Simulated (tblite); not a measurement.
# C3H3N (SMILES [H]/N=C\C#C): GFN2-xTB

What is the vertical singlet–triplet gap of C3H3N at GFN2-xTB? Input form: a Python script.

Program for the calculation: tblite 0.8.0.

16 further runs of the same task are left out: 16 set aside as unsound or not needed.

**1. Starting point**

C3H3N has 7 atoms, charge 0, and is taken as a singlet. SMILES: `[H]/N=C\C#C`. The shape is that of a GFN2-xTB optimisation.

Bond lengths: C1–C2 1.202 Å, C2–C3 1.421 Å, C3–N4 1.259 Å, C1–H5 1.050 Å, C3–H6 1.088 Å, N4–H7 1.020 Å. Angles: C1–C2–C3 176.2°, C2–C3–N4 126.9°, C2–C1–H5 178.1°, C2–C3–H6 115.7°, N4–C3–H6 117.4°, C3–N4–H7 114.9°.

**2. Energy and forces at GFN2-xTB**

The input, xtb_job.py:

```python
# GFN2-xTB energy and gradient
import json
import numpy as np
from tblite.interface import Calculator

symbols = ["C", "C", "C", "N", "H", "H", "H"]
numbers = np.array([6, 6, 6, 7, 1, 1, 1])
positions = np.array([  # bohr
    [-2.941302, -0.789622, -1.279193],
    [-1.103524, 0.149572, -0.330834],
    [1.154301, 1.103865, 0.767815],
    [3.198154, -0.073794, 1.085119],
    [-4.576029, -1.549500, -2.108953],
    [1.084797, 3.061243, 1.391009],
    [3.183603, -1.901764, 0.475058],
])

xtb = Calculator("GFN2-xTB", numbers, positions, charge=0, uhf=0)
xtb.set("verbosity", 0)
xtb.set("accuracy", 0.1)
xtb.add("spin-polarization", 1.0)
sp = xtb.singlepoint()

print(f"Total energy: {sp.get('energy') * 2625.4996:.8f} kJ/mol")
eps = np.atleast_2d(sp.get("orbital-energies")) * 27.211386
occ = np.atleast_2d(sp.get("orbital-occupations"))
filled = occ.sum(axis=0) if eps.shape[0] == 1 else occ[0]
homo = np.nonzero(filled > 0.5)[0].max()
print("  MO   occupation   energy/eV")
for i in range(max(0, homo - 4), min(eps.shape[1], homo + 5)):
    print(f"{i + 1:4d} {filled[i]:10.4f} {eps[0, i]:12.4f}")
mu = sp.get("dipole") * 2.541746
print(f"Dipole moment: {np.linalg.norm(mu):.4f} D, components " + " ".join(f"{c:.4f}" for c in mu))
q = sp.get("charges")
g = sp.get("gradient")
print("atom     charge      dE/dx        dE/dy        dE/dz   (Eh/bohr)")
for i, s in enumerate(symbols):
    print(f"{s:<2}{i + 1:<3} {q[i]:9.4f} {g[i, 0]:12.7f} {g[i, 1]:12.7f} {g[i, 2]:12.7f}")
print(f"gradient norm {np.linalg.norm(g):.6f} Eh/bohr")
out = {k: np.asarray(sp.get(k)).tolist() for k in ("energy", "gradient", "charges", "dipole", "orbital-energies", "orbital-occupations")}
out.update(symbols=symbols, positions=(positions * 0.529177210903).tolist())
json.dump(out, open("results.json", "w"))
```

On the command line:

```bash
$ python xtb_job.py
```

What it wrote:

```text
Total energy: -28239.23015828 kJ/mol
  MO   occupation   energy/eV
   6     1.0000     -13.3937
   7     1.0000     -13.3910
   8     1.0000     -11.7861
   9     1.0000     -11.7559
  10     1.0000     -10.5089
  11     0.0000      -7.4331
  12     0.0000      -4.8262
  13     0.0000      -3.3001
  14     0.0000       1.4813
Dipole moment: 2.2428 D, components -2.0178 -0.4710 -0.8582
atom     charge      dE/dx        dE/dy        dE/dz   (Eh/bohr)
C 1     -0.0781   -0.0001585   -0.0001060    0.0001300
C 2     -0.0299    0.0001383   -0.0001206    0.0000039
C 3      0.1128   -0.0001645    0.0002152   -0.0000205
N 4     -0.2929    0.0001243   -0.0001554   -0.0000029
H 5      0.0867    0.0001022    0.0001213   -0.0000817
H 6      0.0569    0.0000064   -0.0000583   -0.0000347
H 7      0.1446   -0.0000482    0.0001038    0.0000061
gradient norm 0.000500 Eh/bohr
```

Run time: 0.12 s. Hardware: 1 thread of Intel Xeon Platinum 8375C at 2.90GHz (Ice Lake), shared host.

**3. The triplet, same level**

The input, script.py:

```python
"""GFN2-xTB energy and gradient"""
import json
import numpy as np
from tblite.interface import Calculator

symbols = ["C", "C", "C", "N", "H", "H", "H"]
numbers = np.array([6, 6, 6, 7, 1, 1, 1])
positions = np.array([
    [-1.556470, -0.417850, -0.676920],
    [-0.583960, 0.079150, -0.175070],
    [0.610830, 0.584140, 0.406310],
    [1.692390, -0.039050, 0.574220],
    [-2.421530, -0.819960, -1.116010],
    [0.574050, 1.619940, 0.736090],
    [1.684690, -1.006370, 0.251390],
]) / 0.5291772

tb = Calculator("GFN2-xTB", numbers, positions, charge=0, uhf=2)
tb.set("verbosity", 0)
tb.set("accuracy", 0.1)
tb.add("spin-polarization", 1.0)
sp = tb.singlepoint()

print(f"Total energy: {sp.get('energy') * 627.5095:.8f} kcal/mol")
eps = np.atleast_2d(sp.get("orbital-energies")) * 27.211386
occ = np.atleast_2d(sp.get("orbital-occupations"))
filled = occ.sum(axis=0) if eps.shape[0] == 1 else occ[0]
homo = np.nonzero(filled > 0.5)[0].max()
print(f"HOMO {eps[0, homo]:.4f} eV")
if homo + 1 < eps.shape[1]:
    print(f"LUMO {eps[0, homo + 1]:.4f} eV, gap {eps[0, homo + 1] - eps[0, homo]:.4f} eV")
mu = sp.get("dipole") * 2.541746
print(f"dipole: {np.linalg.norm(mu):.4f} D, components " + " ".join(f"{c:.4f}" for c in mu))
q = sp.get("charges")
g = sp.get("gradient")
print("atom     charge      dE/dx        dE/dy        dE/dz   (Eh/bohr)")
for i, s in enumerate(symbols):
    print(f"{s:<2}{i + 1:<3} {q[i]:9.4f} {g[i, 0]:12.7f} {g[i, 1]:12.7f} {g[i, 2]:12.7f}")
print(f"gradient norm {np.linalg.norm(g):.6f} Eh/bohr")
out = {k: np.asarray(sp.get(k)).tolist() for k in ("energy", "gradient", "charges", "dipole", "orbital-energies", "orbital-occupations")}
out.update(symbols=symbols, positions=(positions * 0.529177210903).tolist())
json.dump(out, open("results.json", "w"))
```

On the command line:

```bash
$ python script.py
```

What it wrote:

```text
Total energy: -6672.46564628 kcal/mol
HOMO -7.3304 eV
LUMO -4.4127 eV, gap 2.9177 eV
dipole: 0.6739 D, components 0.0060 -0.6388 -0.2146
atom     charge      dE/dx        dE/dy        dE/dz   (Eh/bohr)
C 1     -0.1191    0.0288352    0.0192796    0.0163195
C 2     -0.0198   -0.0623589   -0.0205606   -0.0283439
C 3      0.0067    0.0996849   -0.0609573    0.0144264
N 4     -0.1851   -0.0520767    0.0712638    0.0054410
H 5      0.0806    0.0005275   -0.0034032   -0.0009576
H 6      0.0623    0.0022710    0.0005609    0.0009490
H 7      0.1743   -0.0168831   -0.0061832   -0.0078344
gradient norm 0.169320 Eh/bohr
```

Run time: 0.14 s. Hardware: 1 thread of Intel Xeon Platinum 8375C at 2.90GHz (Ice Lake), shared host.

**4. What came out**

Level: GFN2-xTB.

```
                                        quantity         value
                           singlet: total energy  -10.75575 Eh
                          singlet: dipole moment        2.24 D
                            singlet: HOMO energy     -10.51 eV
                            singlet: LUMO energy      -7.43 eV
                          singlet: HOMO–LUMO gap       3.08 eV
               singlet: largest force on an atom    0.014 eV/Å
                           triplet: total energy  -10.63325 Eh
                          triplet: dipole moment        0.67 D
  triplet: HOMO energy (as the program lists it)      -7.33 eV
  triplet: LUMO energy (as the program lists it)      -4.41 eV
               triplet: largest force on an atom    6.054 eV/Å
vertical energy of the triplet above the singlet      3.334 eV
```

**Reading.** At this shape the triplet lies 3.33 eV (322 kJ/mol) above the singlet. Mulliken charges (triplet) run from -0.19 on N4 to +0.17 on H7.
